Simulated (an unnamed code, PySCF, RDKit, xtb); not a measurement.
# Solving CO2F−, step by step, part 2 of 2

Task: start from the formula CO2F− (charge -1), draw up candidate structures, narrow them down in stages, and characterise the one that lies lowest at 400 K.

xtb, the unnamed code and PySCF; isolated molecules. Earlier steps stand in the parts before.

## (14) Electronic excitations (TD-B3LYP/def2-SVPD)

An in-house driver calls PySCF's response routines at TD-B3LYP/def2-SVPD; it has no typed input.

Output:

```text
coarse grid: 4344 points
cycle   1  E = -288.0071328314  dE =  5.406e-01  |g| = 1.126e+00  |ddm| = 2.370e+00
cycle   2  E = -287.5318077518  dE =  4.753e-01  |g| = 1.976e+00  |ddm| = 2.403e+00
cycle   3  E = -288.2367656714  dE = -7.050e-01  |g| = 1.647e-01  |ddm| = 1.616e+00
cycle   4  E = -288.2403896840  dE = -3.624e-03  |g| = 8.552e-02  |ddm| = 1.617e-01
cycle   5  E = -288.2415427296  dE = -1.153e-03  |g| = 1.424e-02  |ddm| = 5.490e-02
cycle   6  E = -288.2415877673  dE = -4.504e-05  |g| = 2.653e-03  |ddm| = 1.328e-02
cycle   7  E = -288.2415891501  dE = -1.383e-06  |g| = 3.597e-04  |ddm| = 2.302e-03
final grid: 45232 points
cycle   8  E = -288.2958924026  dE = -9.803e-06  |g| = 3.828e-03  |ddm| = 2.221e-02
cycle   9  E = -288.2958886052  dE =  3.797e-06  |g| = 6.114e-03  |ddm| = 6.455e-03
cycle  10  E = -288.2958948257  dE = -6.220e-06  |g| = 2.261e-04  |ddm| = 4.052e-03
cycle  11  E = -288.2958948308  dE = -5.088e-09  |g| = 1.565e-04  |ddm| = 2.753e-04
cycle  12  E = -288.2958948348  dE = -4.010e-09  |g| = 6.318e-05  |ddm| = 1.417e-04
cycle  13  E = -288.2958948355  dE = -7.516e-10  |g| = 1.223e-05  |ddm| = 5.204e-05
converged SCF energy = -288.2958948355

Static polarisability (au): isotropic 28.640, principal 20.733 30.776 34.411

Singlet excitations
state   eV       nm        f      main configurations
  1   5.7693    214.9   0.00213   H->L 0.99
  2   6.3952    193.9   0.00000   H-1->L 0.99
  3   6.8482    181.0   0.00000   H->L+3 0.83, H->L+4 0.17
  4   7.1077    174.4   0.12304   H-2->L 0.94
  5   7.4332    166.8   0.01328   H->L+1 0.95
  6   7.4475    166.5   0.00001   H->L+2 0.93
  7   7.9566    155.8   0.00000   H->L+4 0.82, H->L+3 0.17
  8   8.0447    154.1   0.02357   H-1->L+2 0.96

Triplet excitations (Tamm-Dancoff, eV): 5.6660 6.3023 6.5023
```

The roots found:

```tsv
excited state	energy (eV)	strength
1	5.769	0.0021
2	6.395	0.0000
3	6.848	0.0000
4	7.108	0.1230
5	7.433	0.0133
6	7.447	0.0000
7	7.957	0.0000
8	8.045	0.0236
```

## (15) NMR shieldings (GIAO PBE0/pcSseg-1)

An in-house driver calls PySCF's response routines at GIAO PBE0/pcSseg-1; it has no typed input.

Output:

```text
coarse grid: 4344 points
cycle   1  E = -287.9033000496  dE =  5.434e-01  |g| = 1.115e+00  |ddm| = 1.813e+00
cycle   2  E = -287.6224028986  dE =  2.809e-01  |g| = 1.719e+00  |ddm| = 1.306e+00
cycle   3  E = -288.1106091123  dE = -4.882e-01  |g| = 1.495e-01  |ddm| = 8.156e-01
cycle   4  E = -288.1138243616  dE = -3.215e-03  |g| = 5.886e-02  |ddm| = 1.056e-01
cycle   5  E = -288.1142782703  dE = -4.539e-04  |g| = 1.839e-02  |ddm| = 3.451e-02
cycle   6  E = -288.1143386413  dE = -6.037e-05  |g| = 1.855e-03  |ddm| = 1.081e-02
cycle   7  E = -288.1143392526  dE = -6.114e-07  |g| = 1.800e-04  |ddm| = 1.028e-03
final grid: 45232 points
cycle   8  E = -288.1650563693  dE = -6.847e-06  |g| = 9.812e-03  |ddm| = 9.608e-03
cycle   9  E = -288.1650318277  dE =  2.454e-05  |g| = 1.546e-02  |ddm| = 1.114e-02
cycle  10  E = -288.1650716898  dE = -3.986e-05  |g| = 9.631e-04  |ddm| = 7.267e-03
cycle  11  E = -288.1650718231  dE = -1.333e-07  |g| = 1.859e-04  |ddm| = 5.035e-04
cycle  12  E = -288.1650718280  dE = -4.841e-09  |g| = 6.241e-05  |ddm| = 1.125e-04
cycle  13  E = -288.1650718286  dE = -6.680e-10  |g| = 1.940e-05  |ddm| = 4.235e-05
converged SCF energy = -288.1650718286

GIAO shielding tensors (ppm)
atom      isotropic    diamagn.    paramagn.     s11        s22        s33       span
  0 C       33.818     244.204    -210.386    -74.603      5.940    170.118    244.721
  1 F      171.116     482.942    -311.826     16.567     88.241    408.542    391.975
  2 O      111.003     402.595    -291.592     -5.303    130.480    207.833    213.137
  3 O      110.997     401.250    -290.253     -5.310    130.470    207.832    213.143
```

Isotropic shieldings, averaged over atoms that the bond graph makes equivalent (absolute, not shifts):

```tsv
atoms	shielding (ppm)
C1	33.8
F2	171.1
O3, O4	111.0
```

## (16) One electron fewer at the same geometry (PBE0/def2-TZVPD)

Contents of input.yaml:

```yaml
crystal:
  periodic: [false, false, false]
  atoms:
    - {symbol: C, position_ang: [-0.770198, 0.745458, -0.637539]}
    - {symbol: F, position_ang: [0.424988, -0.135545, -0.443994]}
    - {symbol: O, position_ang: [-1.136233, 1.239335, 0.419283]}
    - {symbol: O, position_ang: [-1.116377, 0.776591, -1.809700]}
basis:
  gaussian: {orbitals: def2-TZVPD}
total_charge: 0
hamiltonian: {xc: pbe0}
magnetization: {spin_polarized: true, initial_magnetization: 1}
```

On the command line:

```sh
$ dft run input.yaml --threads 2 --pin off --max-ram 4350MiB --events-out events.jsonl --progress --plain --runs-dir runs
```

Output:

```text
Warning: RAYON_NUM_THREADS=2 ignored (pool sized by the plan → 2); use --threads N
Functional definition: PBE0
  name "PBE0"
  parameter a = 0.25
  parameter kappa = 0.804
  parameter beta = 0.06672455060314922
  exchange = (1 - a)*pbe_x(kappa = kappa, mu = beta*pi^2/3) + a*exact_x
  correlation = pbe_c(beta = beta)
739 factors; their error is unknown
mean field evaluation 1: about -7837.9438 eV, gradient 3.1e1 eV
mean field evaluation 2: about -7833.2584 eV, gradient 4.9e1 eV
mean field evaluation 4: about -7840.8369 eV, gradient 5.0e0 eV
mean field evaluation 8: about -7840.9300 eV, gradient 1.1e-1 eV
mean field evaluation 16: about -7840.9576 eV, gradient 5.2e-4 eV
mean field evaluation 32: about -7840.9576 eV, gradient 1.9e-5 eV
mean field -7840.95759965 eV, -288.1498769953 hartree, gradient 1.9e-5 eV, S^2 0.763718; 3 other end points of the search recorded, 0 dependent functions left out
reference -7840.95763863 eV, -288.1498784278 hartree; 16, 15 occupied and 141, 142 virtual orbitals, 739 factors
Total energy: -7840.95763863 eV, -288.1498784278 hartree
```

Run time: 19 s. Hardware: 2 threads of AMD EPYC (Zen 3), shared host; peak memory 0.43 GiB.

Difference from the parent: 4.62 eV.

## (17) The triplet at the same geometry (PBE0/def2-TZVPD)

Changes to input.yaml since step 16:

```diff
@@ -8,5 +8,9 @@
 basis:
-  gaussian: {orbitals: def2-TZVPD}
-total_charge: 0
-hamiltonian: {xc: pbe0}
-magnetization: {spin_polarized: true, initial_magnetization: 1}
+  gaussian:
+    orbitals: def2-TZVPD
+magnetization:
+  spin_polarized: true
+  initial_magnetization: 2
+hamiltonian:
+  xc: {name: PBE0}
+total_charge: -1
```

On the command line:

```sh
$ dft run input.yaml --threads 2 --pin off --max-ram 4350MiB --events-out events.jsonl --progress --plain --runs-dir runs
```

Output, cut to the lines that bear on the results:

```text
Warning: RAYON_NUM_THREADS=2 ignored (pool sized by the plan → 2); use --threads N
Functional definition: PBE0
  name "PBE0"
[...]
739 factors; their error is unknown
[...]
a density is far from that of the atoms, so the factors are made again for it
1051 factors; integrals over basis functions are off by at most 7.3e-4 eV
mean field -7840.04191795 eV, -288.1162263133 hartree, gradient 2.5e-5 eV, S^2 2.012836; 0 other end points of the search recorded, 0 dependent functions left out
reference -7840.04193909 eV, -288.1162270901 hartree; 17, 15 occupied and 140, 142 virtual orbitals, 1051 factors
Total energy: -7840.04193909 eV, -288.1162270901 hartree
```

It took 76 s on 2 threads of AMD EPYC (Zen 3), shared host; peak memory 0.44 GiB.

It lies 5.53 eV above the singlet.

## (18) Stability of the closed-shell solution (PBE0/def2-SVP)

Contents of input.xyz:

```xyz
4
CFO2
C     -0.770198     0.745458    -0.637539
F      0.424988    -0.135545    -0.443994
O     -1.136233     1.239335     0.419283
O     -1.116377     0.776591    -1.809700
```

Contents of calc.py:

```python
from pyscf import gto, dft

mol = gto.M(
    atom='input.xyz',
    charge=-1,
    verbose=3,
    basis='def2-svp',
    max_memory=3100,
)

mf = dft.RKS(mol)
mf.xc = 'pbe0'
mf = mf.density_fit(auxbasis='def2-universal-jkfit')
mf.grids.level = 3
mf.max_cycle = 100
mf.kernel()
if not mf.converged:
    mf = mf.newton().run(mf.mo_coeff, mf.mo_occ)

e_final = mf.e_tot
print('E = %.10f Eh' % e_final)
mo_i, mo_e, stable_i, stable_e = mf.stability(internal=True, external=True, return_status=True)
print('stable: internal', stable_i, 'external', stable_e)
```

On the command line:

```sh
$ OMP_NUM_THREADS=2 python calc.py
```

Output:

```text
converged SCF energy = -287.953925400495
E = -287.9539254005 Eh
<class 'pyscf.df.df_jk.DFRKS'> wavefunction is stable in the internal stability analysis
<class 'pyscf.df.df_jk.DFRKS'> wavefunction is stable in the real -> complex stability analysis
<class 'pyscf.df.df_jk.DFRKS'> wavefunction is stable in the RHF/RKS -> UHF/UKS stability analysis
stable: internal True external True
```

## (19) Outcome

This closing draws on all 2 parts.

| quantity | value |
| --- | --- |
| lowest structure found | O=C([O-])F, singlet, C2v |
| next finalist | O=C([O-])F, triplet, 98.1 kcal/mol higher in G |
| share at equilibrium, among the finalists | 100.0 % |
| funnel | 3 starts, 2 minima at GFN2-xTB, 3 screening runs, 2 relaxed, 2 ranked |
| harmonic wavenumbers, lowest and highest (B3LYP-D3(BJ)/def2-SVPD) | 518 and 1897 cm⁻¹ |
| rotational constants, same geometry | 0.4066, 0.3682, 0.1932 cm⁻¹ |
| HOMO energy (PBE0/def2-TZVPD) | -2.01 eV |
| LUMO energy (PBE0/def2-TZVPD) | 4.44 eV |
| HOMO–LUMO gap (to an unbound level, set by the basis) (PBE0/def2-TZVPD) | 6.46 eV |
| lowest excitation (TD-B3LYP/def2-SVPD) | 5.77 eV (f = 0.002) |
| strongest of the states computed, same level | 7.11 eV (f = 0.123) |
| lowest triplet excitation, same level, Tamm-Dancoff | 5.67 eV |
| vertical detachment energy | 4.62 eV |
| vertical triplet less singlet | +5.53 eV |

What this shows: The lowest structure found is `O=C([O-])F`. A large T1 diagnostic among the finalists warns that one reference determinant may not suffice. It concerns: the finalist O=C([O-])F (triplet). In an anion, excitations above the detachment energy lie in the continuum and hang on the basis, so they needn't be bound states. The search is not exhaustive (a finite list of starts, one conformer a finalist), so a lower isomer can't be ruled out.
